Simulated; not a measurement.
**1T (CdI2-type) HfTe2 (structure not from a measured cell)**

All values below come from PBE-D4 (PAW).

Cell: relaxed at this level.

```
Property                        Result
-------------------------  -----------
interlayer binding energy  26.2 meV/Å²
layer repeat distance          6.618 Å
```

Note: the relaxation could not lower the start's symmetry, so the cell can be a saddle point above a distorted one.

Spin–orbit coupling is not included.

Static lattice: no zero-point or thermal effects.
